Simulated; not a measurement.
HO, SMILES `[OH+]` (charge 1, multiplicity 3).

Z-matrix (Å, degrees):
```
O
H 1 1.0406
```
Charge +1, spin multiplicity 3.

Question: Give the CASSCF energy and the corrected energy for all-electron SC-NEVPT2@CASSCF(2e,2o)/cc-pVTZ // B3LYP-D3(BJ)/def2-TZVP run with an electronic-structure code.

Answer: 
- CASSCF energy: -74.9947 Ha (equal to the ROHF energy: a triplet with two electrons in two orbitals is a single configuration, with each orbital singly occupied)
- corrected energy: -75.1489 Ha
